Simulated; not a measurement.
Input (RPA@PBE/def2-TZVPP):

Input:
```yaml
crystal:
  periodic: [false, false, false]
  atoms:
    - {symbol: N, position_ang: [0.00000000, 0.00000000, 0.00000000]}
basis:
  gaussian:
    orbitals: def2-TZVPP
hamiltonian:
  xc: pbe
magnetization: {spin_polarized: true, initial_magnetization: 3}
correlation: {method: rpa, electrons: outside_noble_gas}
scf: {lower_state_search: full}
```

Output:

```
Functional definition: PBE
integrals: 0.00 GiB planned
191 factors; integrals over basis functions are off by at most 9.5e-5 eV
mean field: 0.05 GiB planned
mean field evaluation 1: about -1483.5577 eV, gradient 8.9e0 eV
mean field evaluation 2: about -1483.5574 eV, gradient 8.9e0 eV
mean field evaluation 4: about -1483.8951 eV, gradient 1.3e-1 eV
mean field evaluation 8: about -1483.8952 eV, gradient 3.8e-4 eV
mean field evaluation 16: about -1483.6040 eV, gradient 8.2e0 eV
mean field evaluation 32: about -1483.8941 eV, gradient 6.6e-1 eV
mean field -1483.89515692 eV, -54.5321411965 hartree, gradient 6.1e-7 eV, S^2 3.752493; 2 other end points of the search recorded, 0 dependent functions left out
1 core orbitals not correlated
reference -1480.25561303 eV, -54.3983904255 hartree; 4, 1 occupied and 26, 29 virtual orbitals, 191 factors
Total energy: -1485.51449049 eV, -54.5916506077 hartree
```
